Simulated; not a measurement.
Born–Oppenheimer molecular dynamics of CHF3 + H2O (8 atoms, charge 0, multiplicity 1). It starts from a relaxed structure.

All numbers below come from an electronic-structure code, RKS revPBE-D4/def2-SVP.

```
ensemble        : NVT, Langevin thermostat
time step       : 1 fs
steps asked     : 100
set temperature : 400 K
friction        : 0.001 /fs
seed            : 506928
```

First frame:

```xyz
8
Properties=species:S:1:pos:R:3
O 0.148 -0.276 -1.916
H 0.270 0.681 -1.768
H -0.796 -0.390 -1.696
F -1.201 -0.300 0.840
C 0.117 -0.046 1.048
F 0.341 1.256 0.733
F 0.385 -0.222 2.356
H 0.735 -0.703 0.404
```

(1) What does the run give?

(2) What happens to the structure?

(3) How do temperature and energy run in time?

Answers

(1) All steps were run.

```json
{"steps done": "100", "time covered": "100 fs", "mean temperature over the second half": "240 K", "spread of the potential energy over the second half": "5.2 meV per atom", "mean potential energy of the second half above the start": "23.4 meV per atom"}
```

The mean temperature of the second half is 40 % below the set value. A run of 0.1 ps of so small a system gives no equilibrium averages.

(2) The same pairs are bonded in the first frame and the last. Pairs count as bonded within 1.25 times the sum of covalent radii (0.12 Å more for H–H). This is one draw of velocities; another would differ in detail.

(3) 
```json
{"time (fs)": "0.0", "T (K)": "350", "potential energy less start (eV)": "0.000"}
{"time (fs)": "5.0", "T (K)": "254", "potential energy less start (eV)": "0.089"}
{"time (fs)": "10.0", "T (K)": "198", "potential energy less start (eV)": "0.145"}
{"time (fs)": "15.0", "T (K)": "161", "potential energy less start (eV)": "0.186"}
{"time (fs)": "20.0", "T (K)": "181", "potential energy less start (eV)": "0.166"}
{"time (fs)": "25.0", "T (K)": "222", "potential energy less start (eV)": "0.141"}
{"time (fs)": "30.0", "T (K)": "245", "potential energy less start (eV)": "0.121"}
{"time (fs)": "35.0", "T (K)": "248", "potential energy less start (eV)": "0.131"}
{"time (fs)": "40.0", "T (K)": "209", "potential energy less start (eV)": "0.173"}
{"time (fs)": "45.0", "T (K)": "190", "potential energy less start (eV)": "0.197"}
{"time (fs)": "50.0", "T (K)": "182", "potential energy less start (eV)": "0.217"}
{"time (fs)": "55.0", "T (K)": "184", "potential energy less start (eV)": "0.210"}
{"time (fs)": "60.0", "T (K)": "254", "potential energy less start (eV)": "0.150"}
{"time (fs)": "65.0", "T (K)": "285", "potential energy less start (eV)": "0.127"}
{"time (fs)": "70.0", "T (K)": "287", "potential energy less start (eV)": "0.136"}
{"time (fs)": "75.0", "T (K)": "235", "potential energy less start (eV)": "0.184"}
{"time (fs)": "80.0", "T (K)": "141", "potential energy less start (eV)": "0.287"}
{"time (fs)": "85.0", "T (K)": "163", "potential energy less start (eV)": "0.263"}
{"time (fs)": "90.0", "T (K)": "248", "potential energy less start (eV)": "0.187"}
{"time (fs)": "95.0", "T (K)": "353", "potential energy less start (eV)": "0.129"}
{"time (fs)": "100.0", "T (K)": "341", "potential energy less start (eV)": "0.138"}
```

The run took 66 s on 1 CPU thread of a shared host.
